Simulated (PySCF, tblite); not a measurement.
# C3H3N: deprotonation, NMR shifts

Aim: compute the deprotonation, NMR shifts of C3H3N (`C=CC#N`).

Computed with tblite 0.8.0 and PySCF 2.14.0 and routines of our own; the level stands in each step. Atoms count from 0.

## Step 1: The starting structure

7 atoms, charge 0, multiplicity 1; geometry from: start built from the parent or by distance geometry.

## Step 2: Relaxing the molecule with GFN2-xTB

The job: settings as JSON, then the geometry in Å.

```
{"job": {"kind": "relax", "xc": "GFN2-xTB", "basis": "xTB"}, "charge": 0, "multiplicity": 1}
C     -0.995700     0.245000    -0.020600
C      0.100600    -0.441000    -0.055800
C      1.430400     0.098200     0.069700
N      2.476300     0.568000     0.111500
H     -1.038700     1.325000     0.089300
H     -1.973600    -0.268800    -0.106400
H      0.007300    -1.516600    -0.141700
```

On the command line:

```
$ OMP_NUM_THREADS=1 python redox_run.py task.json out
```

One launch serves the whole session: the jobs run in the order shown.

Output:

```text
step      E/eV     max force
  0    -293.54047    2.784
  1    -293.55668    2.340
  2    -293.60657    0.971
  3    -293.59824    1.941
  4    -293.62004    0.346
  5    -293.62599    0.346
  6    -293.63372    0.281
  7    -293.63574    0.179
  8    -293.63748    0.141
  9    -293.63892    0.185
 10    -293.63985    0.109
 11    -293.64030    0.066
 12    -293.64053    0.056
 13    -293.64067    0.053
 14    -293.64077    0.036
 15    -293.64087    0.036
 16    -293.64101    0.050
 17    -293.64117    0.062
 18    -293.64135    0.059
 19    -293.64152    0.037
 20    -293.64164    0.040
 21    -293.64168    0.028
 22    -293.64169    0.010
```

Along the way: (the energy doesn't fall at every step)

```csv
step,energy from step 0 (eV),largest force (eV/Å)
0,0.0000,2.7841
1,-0.0162,2.3399
2,-0.0661,0.9706
3,-0.0578,1.9413
4,-0.0796,0.3458
5,-0.0855,0.3465
6,-0.0932,0.2808
7,-0.0953,0.1792
8,-0.0970,0.1409
9,-0.0984,0.1848
10,-0.0994,0.1085
11,-0.0998,0.0660
12,-0.1001,0.0560
13,-0.1002,0.0526
14,-0.1003,0.0361
15,-0.1004,0.0360
16,-0.1005,0.0505
17,-0.1007,0.0621
18,-0.1009,0.0589
19,-0.1010,0.0374
20,-0.1012,0.0396
21,-0.1012,0.0277
22,-0.1012,0.0096
```

Distances of close pairs at the start and the end, largest changes first:

```csv
bond,before (Å),after (Å),change (Å)
C0–C1,1.294,1.328,+0.034
C0–H5,1.108,1.077,-0.031
C1–C2,1.440,1.411,-0.029
C0–H4,1.086,1.078,-0.009
C2–N3,1.147,1.146,-0.001
C1–H6,1.083,1.083,-0.000
```

The end geometry stands in the next job.

## Step 3: Harmonic vibrations with GFN2-xTB

The job: settings as JSON, then the geometry in Å.

```
{"job": {"kind": "ir", "xc": "GFN2-xTB", "basis": "xTB"}, "charge": 0, "multiplicity": 1}
C     -1.015405     0.248020    -0.018477
C      0.099421    -0.472764    -0.049594
C      1.381636     0.108302     0.047604
N      2.428011     0.569507     0.127125
H     -0.990897     1.320887     0.080401
H     -1.985515    -0.213411    -0.091576
H      0.089417    -1.550732    -0.149640
```

Output:

```text
mode    cm-1     km/mol
  1     217.5      4.71
  2     321.6      3.86
  3     555.2      5.30
  4     675.1      7.18
  5     905.2      6.68
  6     908.2      3.41
  7     991.4     27.95
  8    1064.5      0.13
  9    1253.0      0.10
 10    1395.1      1.79
 11    1661.5      5.46
 12    2377.8    126.84
 13    3053.8      9.85
 14    3105.6      6.40
 15    3135.9     20.77
ZPE 129.324  H(298)-E 143.002  G(298)-E 61.129 kJ/mol  S 274.60 J/(mol K)
```

The strongest bands and the atoms that carry them (share of the mass-weighted mode):

```csv
cm⁻¹,km/mol,atoms
675,7.2,"C1 33 %, C2 28 %, H5 17 %, H4 13 %"
905,6.7,"H5 57 %, C0 19 %, H6 13 %"
991,27.9,"H4 47 %, H6 45 %"
1662,5.5,"C1 49 %, C0 43 %"
2378,126.8,"C2 60 %, N3 39 %"
3054,9.8,H6 92 %
3106,6.4,"H4 55 %, H5 40 %"
3136,20.8,"H5 52 %, H4 37 %"
```

## Step 4: Geometry optimisation at PBE0-D3(BJ)/ma-def2-SVP

The job, as its differences from that of step 3:

```diff
@@ -1,2 +1,2 @@
-{"job": {"kind": "ir", "xc": "GFN2-xTB", "basis": "xTB"}, "charge": 0, "multiplicity": 1}
+{"job": {"xc": "PBE0", "basis": "ma-def2-SVP", "d3": "d3bj", "grid": 1, "kind": "geom"}, "charge": 0, "multiplicity": 1}
 C     -1.015405     0.248020    -0.018477
```

Output:

```text
step   0  E = -170.50164725  max force = 0.031300
step   1  E = -170.50297411  max force = 0.001731
step   2  E = -170.50297894  max force = 0.000198
optimisation converged
```

Wall time 7.4 s (1 thread of Arm Neoverse N1, shared host).

The steps of the relaxation:

```csv
step,energy from step 0 (eV),largest force component (eV/Å)
0,0.0000,1.6095
1,-0.0361,0.0890
2,-0.0362,0.0102
```

Close pairs (by a distance rule), those that changed most:

```csv
bond,before (Å),after (Å),change (Å)
C1–C2,1.411,1.429,+0.018
C0–H5,1.077,1.092,+0.015
C0–H4,1.078,1.093,+0.015
C2–N3,1.146,1.160,+0.013
C1–H6,1.083,1.095,+0.012
C0–C1,1.328,1.339,+0.011
```

The final coordinates are the input of the step that follows.

```csv
at the end point,value
point group (found at 0.08 Å tolerance),Cs
"rotational constants (GHz, main isotopes)","50.330, 4.944, 4.502"
dipole moment (D),4.07
```

## Step 5: Harmonic vibrations (C3H3N): PBE0-D3(BJ)/ma-def2-SVP

The job: settings as JSON, then the geometry in Å.

```
{"job": {"xc": "PBE0", "basis": "ma-def2-SVP", "d3": "d3bj", "grid": 2, "kind": "hessian"}, "charge": 0, "multiplicity": 1}
C     -1.026386     0.252886    -0.013748
C      0.100157    -0.469628    -0.047848
C      1.402096     0.112015     0.044966
N      2.465197     0.569280     0.119257
H     -1.007370     1.340656     0.088348
H     -2.000143    -0.236136    -0.088337
H      0.071637    -1.559236    -0.150260
```

Output:

```text
coarse grid: 6184 points
cycle   1  E = -170.4447115338  dE =  3.856e-01  |g| = 3.651e-01  |ddm| = 3.287e+00
cycle   2  E = -170.3155493270  dE =  1.292e-01  |g| = 8.435e-01  |ddm| = 1.114e+00
cycle   3  E = -170.4792963158  dE = -1.637e-01  |g| = 6.027e-02  |ddm| = 6.829e-01
cycle   4  E = -170.4801380980  dE = -8.418e-04  |g| = 2.452e-02  |ddm| = 8.826e-02
cycle   5  E = -170.4802854061  dE = -1.473e-04  |g| = 7.582e-03  |ddm| = 3.300e-02
cycle   6  E = -170.4803018623  dE = -1.646e-05  |g| = 1.956e-03  |ddm| = 9.967e-03
cycle   7  E = -170.4803027616  dE = -8.994e-07  |g| = 5.709e-04  |ddm| = 2.424e-03
final grid: 60736 points
cycle   8  E = -170.5029950983  dE = -9.924e-06  |g| = 4.109e-03  |ddm| = 2.637e-02
cycle   9  E = -170.5029955975  dE = -4.992e-07  |g| = 4.040e-03  |ddm| = 1.019e-02
cycle  10  E = -170.5029997414  dE = -4.144e-06  |g| = 7.850e-04  |ddm| = 4.679e-03
cycle  11  E = -170.5029998720  dE = -1.306e-07  |g| = 2.349e-04  |ddm| = 7.660e-04
cycle  12  E = -170.5029998844  dE = -1.240e-08  |g| = 5.771e-05  |ddm| = 2.422e-04
cycle  13  E = -170.5029998850  dE = -6.249e-10  |g| = 2.572e-05  |ddm| = 7.328e-05
cycle  14  E = -170.5029998852  dE = -1.825e-10  |g| = 4.359e-06  |ddm| = 3.397e-05
cycle  15  E = -170.5029998852  dE = -6.025e-12  |g| = 5.050e-07  |ddm| = 6.758e-06
converged SCF energy = -170.5029998852

mode    cm-1
  1     231.6
  2     348.9
  3     573.6
  4     712.6
  5     896.2
  6     983.2
  7    1000.2
  8    1098.2
  9    1296.5
 10    1420.3
 11    1705.7
 12    2385.5
 13    3180.7
 14    3205.2
 15    3292.8
ZPE 133.570  H(298)-E 146.989  G(298)-E 65.513 kJ/mol  S 273.27 J/(mol K)
```

It took 70 s on 1 thread of Arm Neoverse N1, shared host; peak memory 1.2 GiB.

Zero-point energy 133.57 kJ/mol (xTB gave 129.32).

## Step 6: Single point (C3H3N): wB97X-D3(BJ)/ma-def2-TZVP

Geometry: PBE0-D3(BJ)/ma-def2-SVP.

The job, as its differences from that of step 5:

```diff
@@ -1,2 +1,2 @@
-{"job": {"xc": "PBE0", "basis": "ma-def2-SVP", "d3": "d3bj", "grid": 2, "kind": "hessian"}, "charge": 0, "multiplicity": 1}
+{"job": {"kind": "sp", "xc": "wB97X", "basis": "ma-def2-TZVP", "d3": "d3bj", "grid": 2}, "charge": 0, "multiplicity": 1}
 C     -1.026386     0.252886    -0.013748
```

Output:

```text
coarse grid: 6184 points
cycle   1  E = -170.9099836478  dE =  4.927e-01  |g| = 4.759e-01  |ddm| = 2.053e+00
cycle   2  E = -170.8584667365  dE =  5.152e-02  |g| = 7.457e-01  |ddm| = 7.839e-01
cycle   3  E = -170.9720542621  dE = -1.136e-01  |g| = 3.300e-02  |ddm| = 3.915e-01
cycle   4  E = -170.9724605127  dE = -4.063e-04  |g| = 1.015e-02  |ddm| = 7.329e-02
cycle   5  E = -170.9724907946  dE = -3.028e-05  |g| = 6.039e-03  |ddm| = 1.719e-02
cycle   6  E = -170.9725002448  dE = -9.450e-06  |g| = 1.085e-03  |ddm| = 6.996e-03
final grid: 60736 points
cycle   7  E = -170.9601818443  dE = -2.263e-05  |g| = 1.775e-03  |ddm| = 5.957e-02
cycle   8  E = -170.9601822937  dE = -4.494e-07  |g| = 1.339e-03  |ddm| = 4.295e-03
cycle   9  E = -170.9601826406  dE = -3.469e-07  |g| = 5.322e-04  |ddm| = 1.015e-03
cycle  10  E = -170.9601826964  dE = -5.583e-08  |g| = 2.064e-04  |ddm| = 3.911e-04
cycle  11  E = -170.9601827056  dE = -9.151e-09  |g| = 2.948e-05  |ddm| = 1.957e-04
converged SCF energy = -170.9601827056
```

Run time: 5.2 s. Hardware: 1 thread of Arm Neoverse N1, shared host.

## Step 7: Optimising the geometry with GFN2-xTB

This step treats C₃H₂N−, `C=C=C=[N-]`.

The job: settings as JSON, then the geometry in Å.

```
{"job": {"kind": "relax", "xc": "GFN2-xTB", "basis": "xTB"}, "charge": -1, "multiplicity": 1}
C     -1.010100     0.246800    -0.019000
C      0.089400    -0.461000    -0.070900
C      1.419500     0.104400     0.048200
N      2.462700     0.583900     0.098700
H     -1.010600     1.336800     0.099700
H     -2.011100    -0.237900    -0.097100
```

Output:

```text
step      E/eV     max force
  0    -283.45138    5.283
  1    -283.33034    7.258
  2    -283.65849    1.168
  3    -283.69304    0.851
  4    -283.71529    0.641
  5    -283.72912    0.459
  6    -283.73330    0.278
  7    -283.73740    0.338
  8    -283.74896    0.542
  9    -283.76023    0.579
 10    -283.77153    0.377
 11    -283.77980    0.273
 12    -283.78417    0.223
 13    -283.78829    0.248
 14    -283.79177    0.184
 15    -283.79273    0.191
 16    -283.79301    0.057
 17    -283.79312    0.030
 18    -283.79315    0.016
 19    -283.79315    0.010
```

Relaxation path: (the energy doesn't fall at every step)

```csv
step,energy from step 0 (eV),largest force (eV/Å)
0,0.0000,5.2834
1,0.1210,7.2581
2,-0.2071,1.1680
3,-0.2417,0.8506
4,-0.2639,0.6406
5,-0.2777,0.4587
6,-0.2819,0.2781
7,-0.2860,0.3384
8,-0.2976,0.5421
9,-0.3089,0.5788
10,-0.3202,0.3768
11,-0.3284,0.2732
12,-0.3328,0.2226
13,-0.3369,0.2484
14,-0.3404,0.1845
15,-0.3414,0.1910
16,-0.3416,0.0571
17,-0.3417,0.0304
18,-0.3418,0.0159
19,-0.3418,0.0099
```

Distances of close pairs at the start and the end, largest changes first:

```csv
bond,before (Å),after (Å),change (Å)
C1–C2,1.450,1.354,-0.096
C2–N3,1.149,1.179,+0.029
C0–H5,1.115,1.095,-0.019
C0–H4,1.096,1.113,+0.016
C0–C1,1.309,1.325,+0.016
```

The end geometry stands in the next job.

## Step 8: Infrared spectrum with GFN2-xTB

The job: settings as JSON, then the geometry in Å.

```
{"job": {"kind": "ir", "xc": "GFN2-xTB", "basis": "xTB"}, "charge": -1, "multiplicity": 1}
C     -1.025193     0.271900    -0.015617
C      0.163061    -0.312484    -0.049002
C      1.407611     0.213767     0.041442
N      2.576612     0.356756     0.087785
H     -1.236590     1.358625     0.097376
H     -1.945706    -0.315510    -0.102494
```

Output:

```text
mode    cm-1     km/mol
  1     227.9      9.61
  2     265.2     25.39
  3     515.0     33.09
  4     699.7      0.50
  5     834.1      4.56
  6     960.6      4.43
  7    1080.5     63.41
  8    1490.6     80.38
  9    1672.6     20.04
 10    2178.9    608.57
 11    2581.0    445.95
 12    2859.7    329.87
ZPE 91.908  H(298)-E 105.648  G(298)-E 24.430 kJ/mol  S 272.40 J/(mol K)
```

Which atoms move in the most intense modes:

```csv
cm⁻¹,km/mol,atoms
265,25.4,"C2 44 %, N3 23 %, H5 21 %"
515,33.1,"C2 62 %, N3 16 %, C1 12 %"
1080,63.4,"H4 34 %, C1 25 %, H5 18 %, C0 18 %"
1491,80.4,"H5 47 %, H4 43 %"
1673,20.0,"C1 56 %, C0 38 %"
2179,608.6,"C2 62 %, N3 34 %"
2581,445.9,H4 90 %
2860,329.9,H5 91 %
```

## Step 9: Geometry optimisation at PBE0-D3(BJ)/ma-def2-SVP

This step treats C₃H₂N−, `C=C=C=[N-]`.

The job, as its differences from that of step 8:

```diff
@@ -1,2 +1,2 @@
-{"job": {"kind": "ir", "xc": "GFN2-xTB", "basis": "xTB"}, "charge": -1, "multiplicity": 1}
+{"job": {"xc": "PBE0", "basis": "ma-def2-SVP", "d3": "d3bj", "grid": 1, "kind": "geom"}, "charge": -1, "multiplicity": 1}
 C     -1.025193     0.271900    -0.015617
```

Output:

```text
step   0  E = -169.89435664  max force = 0.019191
step   1  E = -169.89895766  max force = 0.003347
step   2  E = -169.89921301  max force = 0.001259
step   3  E = -169.89921951  max force = 0.000262
optimisation converged
```

It took 8.1 s on 1 thread of Arm Neoverse N1, shared host.

Relaxation path:

```csv
step,energy from step 0 (eV),largest force component (eV/Å)
0,0.0000,0.9868
1,-0.1252,0.1721
2,-0.1321,0.0647
3,-0.1323,0.0135
```

Distances of close pairs at the start and the end, largest changes first:

```csv
bond,before (Å),after (Å),change (Å)
C1–C2,1.354,1.402,+0.048
C0–C1,1.325,1.350,+0.025
C0–H5,1.095,1.103,+0.007
C0–H4,1.113,1.111,-0.002
C2–N3,1.179,1.179,+0.001
```

The end geometry stands in the next job.

```csv
at the end point,value
point group (found at 0.08 Å tolerance),Cs
"rotational constants (GHz, main isotopes)","67.740, 5.018, 4.672"
```

## Step 10: Harmonic vibrations (C₃H₂N−, C=C=C=[N-]): PBE0-D3(BJ)/ma-def2-SVP

The job: settings as JSON, then the geometry in Å.

```
{"job": {"xc": "PBE0", "basis": "ma-def2-SVP", "d3": "d3bj", "grid": 2, "kind": "hessian"}, "charge": -1, "multiplicity": 1}
C     -1.003162     0.276545    -0.009232
C      0.106240    -0.489743    -0.071307
C      1.373414     0.103309     0.025007
N      2.493835     0.465666     0.090287
H     -1.007795     1.380447     0.116733
H     -2.010860    -0.165235    -0.082829
```

Output:

```text
coarse grid: 5560 points
cycle   1  E = -169.8114246274  dE =  3.242e-01  |g| = 4.413e-01  |ddm| = 3.242e+00
cycle   2  E = -169.7435579145  dE =  6.787e-02  |g| = 7.070e-01  |ddm| = 6.678e+00
cycle   3  E = -169.8691544084  dE = -1.256e-01  |g| = 1.627e-01  |ddm| = 5.116e+00
cycle   4  E = -169.8757285410  dE = -6.574e-03  |g| = 4.410e-02  |ddm| = 3.919e-01
cycle   5  E = -169.8761034514  dE = -3.749e-04  |g| = 2.237e-02  |ddm| = 2.075e-01
cycle   6  E = -169.8762278452  dE = -1.244e-04  |g| = 4.273e-03  |ddm| = 3.706e-02
cycle   7  E = -169.8762325606  dE = -4.715e-06  |g| = 1.344e-03  |ddm| = 1.653e-02
final grid: 55360 points
cycle   8  E = -169.8992280548  dE = -5.611e-06  |g| = 4.432e-03  |ddm| = 4.274e-02
cycle   9  E = -169.8992241818  dE =  3.873e-06  |g| = 5.788e-03  |ddm| = 3.495e-02
cycle  10  E = -169.8992335393  dE = -9.358e-06  |g| = 1.093e-03  |ddm| = 1.303e-02
cycle  11  E = -169.8992338790  dE = -3.397e-07  |g| = 2.426e-04  |ddm| = 2.277e-03
cycle  12  E = -169.8992338913  dE = -1.224e-08  |g| = 7.683e-05  |ddm| = 3.925e-04
cycle  13  E = -169.8992338924  dE = -1.177e-09  |g| = 3.769e-05  |ddm| = 6.980e-04
cycle  14  E = -169.8992338929  dE = -4.047e-10  |g| = 6.188e-06  |ddm| = 1.514e-04
cycle  15  E = -169.8992338929  dE = -1.228e-11  |g| = 7.834e-07  |ddm| = 1.280e-04
converged SCF energy = -169.8992338929

mode    cm-1
  1     229.1
  2     376.2
  3     611.0
  4     781.6
  5     907.3
  6     923.3
  7    1097.7
  8    1437.0
  9    1635.3
 10    2206.4
 11    2967.4
 12    3079.6
ZPE 97.208  H(298)-E 110.338  G(298)-E 29.781 kJ/mol  S 270.19 J/(mol K)
```

Wall time 54 s (1 thread of Arm Neoverse N1, shared host); peak memory 1.1 GiB.

Zero-point energy 97.21 kJ/mol (xTB gave 91.91).

## Step 11: Single point (C₃H₂N−, C=C=C=[N-]): wB97X-D3(BJ)/ma-def2-TZVP

Geometry: PBE0-D3(BJ)/ma-def2-SVP.

The job: settings as JSON, then the geometry in Å.

```
{"job": {"kind": "sp", "xc": "wB97X", "basis": "ma-def2-TZVP", "d3": "d3bj", "grid": 2}, "charge": -1, "multiplicity": 1}
C     -1.003162     0.276545    -0.009232
C      0.106240    -0.489743    -0.071307
C      1.373414     0.103309     0.025007
N      2.493835     0.465666     0.090287
H     -1.007795     1.380447     0.116733
H     -2.010860    -0.165235    -0.082829
```

Output:

```text
coarse grid: 5560 points
cycle   1  E = -170.2885615284  dE =  3.686e-01  |g| = 4.831e-01  |ddm| = 2.063e+00
cycle   2  E = -170.2893527543  dE = -7.912e-04  |g| = 5.937e-01  |ddm| = 1.251e+00
cycle   3  E = -170.3596647204  dE = -7.031e-02  |g| = 8.641e-02  |ddm| = 4.181e-01
cycle   4  E = -170.3613670957  dE = -1.702e-03  |g| = 4.287e-02  |ddm| = 1.706e-01
cycle   5  E = -170.3619052687  dE = -5.382e-04  |g| = 1.258e-02  |ddm| = 1.014e-01
cycle   6  E = -170.3619597364  dE = -5.447e-05  |g| = 3.471e-03  |ddm| = 7.349e-02
cycle   7  E = -170.3619704137  dE = -1.068e-05  |g| = 1.652e-03  |ddm| = 6.269e-02
cycle   8  E = -170.3619722135  dE = -1.800e-06  |g| = 5.963e-04  |ddm| = 3.116e-02
final grid: 55360 points
cycle   9  E = -170.3499514941  dE = -1.893e-05  |g| = 1.437e-03  |ddm| = 5.919e-02
cycle  10  E = -170.3499519223  dE = -4.281e-07  |g| = 9.122e-04  |ddm| = 8.552e-03
cycle  11  E = -170.3499520892  dE = -1.669e-07  |g| = 4.534e-04  |ddm| = 2.725e-03
cycle  12  E = -170.3499521355  dE = -4.637e-08  |g| = 1.755e-04  |ddm| = 2.020e-03
cycle  13  E = -170.3499521446  dE = -9.069e-09  |g| = 3.871e-05  |ddm| = 1.398e-03
converged SCF energy = -170.3499521446
```

Wall time 4.6 s (1 thread of Arm Neoverse N1, shared host).

## Step 12: Single point (C₃H₃N): wB97X-D3(BJ)/ma-def2-TZVP in ethanol

Geometry: PBE0-D3(BJ)/ma-def2-SVP.

The job: settings as JSON, then the geometry in Å.

```
{"job": {"kind": "sp", "xc": "wB97X", "basis": "ma-def2-TZVP", "d3": "d3bj", "grid": 2, "solvent": "ethanol"}, "charge": 0, "multiplicity": 1}
C     -1.026386     0.252886    -0.013748
C      0.100157    -0.469628    -0.047848
C      1.402096     0.112015     0.044966
N      2.465197     0.569280     0.119257
H     -1.007370     1.340656     0.088348
H     -2.000143    -0.236136    -0.088337
H      0.071637    -1.559236    -0.150260
```

Output:

```text
final grid: 60736 points
cycle   1  E = -170.9693449781  dE = -1.271e-03  |g| = 5.113e-02  |ddm| = 1.538e-01
cycle   2  E = -170.9691600935  dE =  1.849e-04  |g| = 6.276e-02  |ddm| = 8.869e-02
cycle   3  E = -170.9699569836  dE = -7.969e-04  |g| = 6.605e-03  |ddm| = 3.249e-02
cycle   4  E = -170.9699800345  dE = -2.305e-05  |g| = 3.255e-03  |ddm| = 2.591e-02
cycle   5  E = -170.9699835901  dE = -3.556e-06  |g| = 4.369e-04  |ddm| = 8.032e-03
cycle   6  E = -170.9699838216  dE = -2.315e-07  |g| = 2.510e-04  |ddm| = 1.740e-03
cycle   7  E = -170.9699838675  dE = -4.599e-08  |g| = 6.322e-05  |ddm| = 6.118e-04
cycle   8  E = -170.9699838712  dE = -3.628e-09  |g| = 1.544e-05  |ddm| = 2.620e-04
converged SCF energy = -170.9699838712
```

It took 5.6 s on 1 thread of Arm Neoverse N1, shared host; peak memory 0.6 GiB.

## Step 13: Single point (C3H2N−, C=C=C=[N-]): wB97X-D3(BJ)/ma-def2-TZVP in ethanol

Geometry: PBE0-D3(BJ)/ma-def2-SVP.

The job: settings as JSON, then the geometry in Å.

```
{"job": {"kind": "sp", "xc": "wB97X", "basis": "ma-def2-TZVP", "d3": "d3bj", "grid": 2, "solvent": "ethanol"}, "charge": -1, "multiplicity": 1}
C     -1.003162     0.276545    -0.009232
C      0.106240    -0.489743    -0.071307
C      1.373414     0.103309     0.025007
N      2.493835     0.465666     0.090287
H     -1.007795     1.380447     0.116733
H     -2.010860    -0.165235    -0.082829
```

Output:

```text
final grid: 55360 points
cycle   1  E = -170.4419395071  dE = -2.306e-03  |g| = 3.291e-02  |ddm| = 4.932e-01
cycle   2  E = -170.4422842660  dE = -3.448e-04  |g| = 2.332e-02  |ddm| = 2.300e-01
cycle   3  E = -170.4424443052  dE = -1.600e-04  |g| = 7.248e-03  |ddm| = 5.375e-02
cycle   4  E = -170.4424827854  dE = -3.848e-05  |g| = 3.247e-03  |ddm| = 8.895e-02
cycle   5  E = -170.4424883796  dE = -5.594e-06  |g| = 1.478e-03  |ddm| = 2.557e-02
cycle   6  E = -170.4424894888  dE = -1.109e-06  |g| = 5.673e-04  |ddm| = 6.508e-03
cycle   7  E = -170.4424897569  dE = -2.681e-07  |g| = 1.445e-04  |ddm| = 2.512e-03
cycle   8  E = -170.4424897779  dE = -2.095e-08  |g| = 6.284e-05  |ddm| = 1.095e-03
cycle   9  E = -170.4424897820  dE = -4.169e-09  |g| = 2.108e-05  |ddm| = 5.415e-04
converged SCF energy = -170.4424897820
```

It took 4.9 s on 1 thread of Arm Neoverse N1, shared host; peak memory 0.58 GiB.

## Step 14: Single point (C3H3N): wB97X-D3(BJ)/ma-def2-TZVP in N,N-dimethylformamide

Geometry: PBE0-D3(BJ)/ma-def2-SVP.

The job: settings as JSON, then the geometry in Å.

```
{"job": {"kind": "sp", "xc": "wB97X", "basis": "ma-def2-TZVP", "d3": "d3bj", "grid": 2, "solvent": "N,N-dimethylformamide"}, "charge": 0, "multiplicity": 1}
C     -1.026386     0.252886    -0.013748
C      0.100157    -0.469628    -0.047848
C      1.402096     0.112015     0.044966
N      2.465197     0.569280     0.119257
H     -1.007370     1.340656     0.088348
H     -2.000143    -0.236136    -0.088337
H      0.071637    -1.559236    -0.150260
```

Output:

```text
final grid: 60736 points
cycle   1  E = -170.9695372588  dE = -1.322e-03  |g| = 5.196e-02  |ddm| = 1.567e-01
cycle   2  E = -170.9693538503  dE =  1.834e-04  |g| = 6.357e-02  |ddm| = 9.051e-02
cycle   3  E = -170.9701720632  dE = -8.182e-04  |g| = 6.787e-03  |ddm| = 3.296e-02
cycle   4  E = -170.9701966419  dE = -2.458e-05  |g| = 3.318e-03  |ddm| = 2.686e-02
cycle   5  E = -170.9702003453  dE = -3.703e-06  |g| = 4.480e-04  |ddm| = 8.194e-03
cycle   6  E = -170.9702005909  dE = -2.456e-07  |g| = 2.572e-04  |ddm| = 1.790e-03
cycle   7  E = -170.9702006395  dE = -4.854e-08  |g| = 6.471e-05  |ddm| = 6.273e-04
cycle   8  E = -170.9702006433  dE = -3.805e-09  |g| = 1.573e-05  |ddm| = 2.692e-04
converged SCF energy = -170.9702006433
```

It took 5.6 s on 1 thread of Arm Neoverse N1, shared host; peak memory 0.59 GiB.

(Continued in part 2 of 4.)
